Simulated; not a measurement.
A made-up structure of C$_{4}$H$_{3}$ (charge -1), closed shell:

C1  (-0.857, 1.101, 0.019)
C2  (0.114, -0.039, 0.220)
C3  (1.143, -0.868, 1.215)
C4  (0.919, -1.283, -0.231)
H5  (-1.415, 1.295, -1.047)
H6  (-1.113, 1.869, 0.931)
H7  (1.208, -2.075, -1.107)
(Å)

It is relaxed with PBE-D4/def2-SVPD and then PBE0-D4/def2-TZVPD. Atoms count as bonded within 1.22 times the sum of their covalent radii (H–H: 0.88 Å). The end point is not checked to be a true minimum.

**Question.** Does its bonding change? (A judgement: the text doesn't fix the answer.)

**Answer.** Computed: No: no bond forms or breaks.

Where it ends: The first stage lowers the energy by 1.89 eV in 8 steps. It ends as C₄H₃ ([CH2][C]1[C][CH]1), total charge -1:
| atom | x (Å) | y (Å) | z (Å) |
| --- | --- | --- | --- |
| C1 | -0.7651 | 0.9829 | 0.0171 |
| C2 | 0.1017 | -0.0347 | 0.1959 |
| C3 | 1.0205 | -0.7747 | 1.0850 |
| C4 | 0.8209 | -1.1453 | -0.2058 |
| H5 | -1.2632 | 1.1563 | -0.9351 |
| H6 | -0.9936 | 1.6681 | 0.8312 |
| H7 | 1.0788 | -1.8527 | -0.9883 |

Labels in which every atom is bracketed show which atoms are joined, not bond orders.

For scale, one of the runs: PBE0-D4/def2-TZVPD relaxation, 175 basis functions, launched by `dft run in.yaml --threads 2 --pin off --events-out ev --progress --plain --max-ram 4352MiB`. Hardware: 2 CPU threads of an Arm Neoverse V1, shared host. Wall time about 19 s.
